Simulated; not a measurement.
Results of r²SCAN-D4 (PAW) for 1T (CdI2-type) CdI2.

The input as run:

Input:
```yaml
crystal:
  lattice:
    - [2.1319755996, -3.692690059, 0.0]
    - [2.1319755996, 3.692690059, 0.0]
    - [0.0, 0.0, 6.9816957457]
  atoms:
    - { symbol: Cd, position: [0.0, 0.0, 0.0] }
    - { symbol: I, position: [0.3333333333, 0.6666666667, 0.2459561996] }
    - { symbol: I, position: [0.6666666667, 0.3333333333, 0.7540438004] }
basis:
  ecutwfc: 560
  ecutrho_ratio: 4
  xc_grid: 3
kpoints:
  mp_grid: { grid: [12, 12, 6] }
  band_path:
    path:
      - [0.0, 0.0, 0.0]
      - [0.0625, 0.0, 0.0]
      - [0.125, 0.0, 0.0]
      - [0.1875, 0.0, 0.0]
      - [0.25, 0.0, 0.0]
      - [0.3125, 0.0, 0.0]
      - [0.375, 0.0, 0.0]
      - [0.4375, 0.0, 0.0]
      - [0.5, 0.0, 0.0]
      - [0.458333, 0.083333, 0.0]
      - [0.416667, 0.166667, 0.0]
      - [0.375, 0.25, 0.0]
      - [0.333333, 0.333333, 0.0]
      - [0.296296, 0.296296, 0.0]
      - [0.259259, 0.259259, 0.0]
      - [0.222222, 0.222222, 0.0]
      - [0.185185, 0.185185, 0.0]
      - [0.148148, 0.148148, 0.0]
      - [0.111111, 0.111111, 0.0]
      - [0.074074, 0.074074, 0.0]
      - [0.037037, 0.037037, 0.0]
      - [0.0, 0.0, 0.166667]
      - [0.0, 0.0, 0.333333]
      - [0.0, 0.0, 0.5]
      - [0.0625, 0.0, 0.5]
      - [0.125, 0.0, 0.5]
      - [0.1875, 0.0, 0.5]
      - [0.25, 0.0, 0.5]
      - [0.3125, 0.0, 0.5]
      - [0.375, 0.0, 0.5]
      - [0.4375, 0.0, 0.5]
      - [0.5, 0.0, 0.5]
      - [0.458333, 0.083333, 0.5]
      - [0.416667, 0.166667, 0.5]
      - [0.375, 0.25, 0.5]
      - [0.333333, 0.333333, 0.5]
      - [0.296296, 0.296296, 0.5]
      - [0.259259, 0.259259, 0.5]
      - [0.222222, 0.222222, 0.5]
      - [0.185185, 0.185185, 0.5]
      - [0.148148, 0.148148, 0.5]
      - [0.111111, 0.111111, 0.5]
      - [0.074074, 0.074074, 0.5]
      - [0.037037, 0.037037, 0.5]
      - [0.5, 0.0, 0.333333]
      - [0.5, 0.0, 0.166667]
      - [0.333333, 0.333333, 0.333333]
      - [0.333333, 0.333333, 0.166667]
    npoints: 1
hamiltonian:
  xc: r2scan
  dispersion: d4
  pseudopotentials: { kind: paw }
scf:
  occupations: { method: fermi_dirac, width: 0.01 }
  convergence: { dr2_threshold: 0.0000000003 }
output:
  forces: true
  stress: true
  eigenvalues: true
  write_bands: true
```

The run printed, among other lines:

```
Crystal: 3 atoms, lattice volume = 109.930 Å³
Basis set: ecut = 560 eV, 3357 PW (Γ), exchange–correlation on 108×108×162 points (27 copies of the dense FFT grid, shifted against one another)
Bands: 33, of which v1, the nominal top of the filled ones, is band 27 counted from 1 (26 counted from 0)
Symmetry: 12 space group operations
Space group: P-3m1 (ITA 164), of the structure as read, at distance tolerance 4.8e-5 Å
k-points: 100 of 864
Functional: x = r2scan, c = r2scan; τ floored in thin density (d = 2e-4 eV/Å³)
SCF iter   1: F=—  HF=-23326.757242 eV  |F-HF|=—  |Δ(HF+E_count)|=         —  Δρ=4.34e-3  dr2=1.64e-2  dr2_τ=1.42e-2
SCF iter   2: F=—  HF=-23326.765680 eV  |F-HF|=—  |Δ(HF+E_count)|=   8.44e-3  Δρ=2.33e-3  dr2=3.77e-3  dr2_τ=5.64e-4
  ...
SCF iter   8: F=—  HF=-23326.767150 eV  |F-HF|=—  |Δ(HF+E_count)|=   3.88e-9  Δρ=5.42e-7  dr2=4.23e-10  dr2_τ=1.00e-11
SCF iter   9: F=-23326.767150 eV  HF=-23326.767150 eV  |F-HF|=1.46e-11  |Δ(HF+E_count)|=  3.13e-10  Δρ=1.04e-7  dr2=1.78e-11  dr2_τ=2.80e-13
SCF 1 converged in 9 iterations: F = -23326.767150 eV  dr2 = 1.78e-11
SCF converged after 9 iterations
Free energy (F): -23326.767150 eV
Internal energy: -23326.767150 eV  (E = F + TS)
E sigma→0 (E₀):  -23326.767150 eV
Fermi energy:    6.976816 eV
--- Forces (eV/Å), atoms counted from 1 ---
  atom   1  Cd     0.00000000     0.00000000     0.00000000
  atom   2  I      0.00000000     0.00000000     0.00271551
  atom   3  I      0.00000000    -0.00000000    -0.00271551
--- Stress (GPa, compression-positive) ---
        0.006306      -0.000000       0.000000
       -0.000000       0.006306       0.000000
        0.000000      -0.000000       0.007458
  P = ⅓ Tr σ = 0.0067 GPa (0.067 kbar)
```

The PAW data were made under PBE.

It cost very roughly 30 core-seconds of CPU time.

The program is a quantum-chemistry and plane-wave code.
